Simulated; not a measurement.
Someone proposes this structure and relaxes it. [CHO]+ (intended: bonds C1–O2, C1–H3), positions of C1 and O2 exchanged.

```xyz
3

C      1.0928     0.0130     0.0140
O      0.0024     0.0000     0.0000
H     -1.0952    -0.0130    -0.0140
```
Charge +1, spin multiplicity 1.

Problem. Describe the outcome of relaxing it with PBE/def2-TZVP, restricted as run.

Solution. After 6 energy evaluations the energy has fallen by 42.9 kJ/mol and it keeps the bonding that the shown geometry already has, which is not the intended one. The end point (C∞v): minimum.

Final geometry:
```xyz
3

C      1.1122     0.0132     0.0142
O     -0.0534    -0.0007    -0.0007
H     -1.0588    -0.0126    -0.0135
```

Another start of this set ends 173.3 kJ/mol lower at this level (the intended structure, bonds C1–O2, C1–H3; C∞v). Bonds are judged by distance (1.2 times the sum of covalent radii, 1.32 for bridging hydrogen, 1.5 where pieces are held stiffly; atoms across a flat four-ring of two O, N, S or halogen bridges, and doubly bridged s-block atoms, are not joined).
